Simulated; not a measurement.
Gas-phase enthalpy of formation at 298 K, by the atomisation route, of CC(=O)C(C)=O (SMILES; C4H6O2). Structures are relaxed separately at B3LYP-D3(BJ)/def2-TZVP, one conformer each, not searched for the lowest. Correlated levels leave the core frozen unless marked. UHF or UKS for open shells. No spin-orbit coupling. No relativistic terms. CBS(X,Y): correlation extrapolated as X^-3; Hartree-Fock from the larger set. [CCSD(T)-MP2]/basis is that difference in the basis named. Thermal terms are rigid-rotor harmonic-oscillator values from B3LYP-D3(BJ) frequencies at 298.15 K and 1 atm. 1 Eh = 627.5095 kcal/mol.

```json
[
 {"species": "CC(=O)C(C)=O", "count": "1", "E, RI-MP2/CBS(cc-pVTZ,cc-pVQZ)+[CCSD(T)-MP2]/cc-pVTZ (Eh)": "-306.14824", "E, PBE/def2-TZVPD (Eh)": "-306.23810", "measured ΔHf at 0 K (kcal/mol)": "-", "H(298) - H(0) of the element (kcal/mol)": "-"},
 {"species": "C atom", "count": "4", "E, RI-MP2/CBS(cc-pVTZ,cc-pVQZ)+[CCSD(T)-MP2]/cc-pVTZ (Eh)": "-37.79136", "E, PBE/def2-TZVPD (Eh)": "-37.79605", "measured ΔHf at 0 K (kcal/mol)": "169.98", "H(298) - H(0) of the element (kcal/mol)": "0.25"},
 {"species": "H atom", "count": "6", "E, RI-MP2/CBS(cc-pVTZ,cc-pVQZ)+[CCSD(T)-MP2]/cc-pVTZ (Eh)": "-0.49995", "E, PBE/def2-TZVPD (Eh)": "-0.49962", "measured ΔHf at 0 K (kcal/mol)": "51.63", "H(298) - H(0) of the element (kcal/mol)": "1.01"},
 {"species": "O atom", "count": "2", "E, RI-MP2/CBS(cc-pVTZ,cc-pVQZ)+[CCSD(T)-MP2]/cc-pVTZ (Eh)": "-75.00444", "E, PBE/def2-TZVPD (Eh)": "-75.01069", "measured ΔHf at 0 K (kcal/mol)": "58.99", "H(298) - H(0) of the element (kcal/mol)": "1.04"}
]
```

Molecule: zero-point energy 58.30, H(298) - H(0) 5.10 kcal/mol. The route leaves out scalar relativity and anharmonic zero-point terms, the atoms' spin-orbit terms, and in the frozen-core level the core correlation. Atomic data: G2/97 table in ASE.

Measured: -78.0 kcal/mol (Active Thermochemical Tables 1.112 (ions: stationary electron), as tabulated in the package chemicals).

**Question.** Work out De, D0 and ΔHf at 0 and 298 K at both levels, and their errors against the measured value.

**Answer.** 
The atoms' values sum to 1107.68 (0 K) and 9.14 (thermal), in kcal/mol.
- RI-MP2/CBS(cc-pVTZ,cc-pVQZ)+[CCSD(T)-MP2]/cc-pVTZ: De = 1238.84; D0 = 1238.84 - 58.30 = 1180.54; ΔHf(0 K) = 1107.68 - 1180.54 = -72.86; ΔHf(298 K) = -72.86 + 5.10 - 9.14 = -76.90; error +1.1.
- PBE/def2-TZVPD: De = 1276.86; D0 = 1276.86 - 58.30 = 1218.56; ΔHf(0 K) = 1107.68 - 1218.56 = -110.88; ΔHf(298 K) = -110.88 + 5.10 - 9.14 = -114.92; error -36.9.
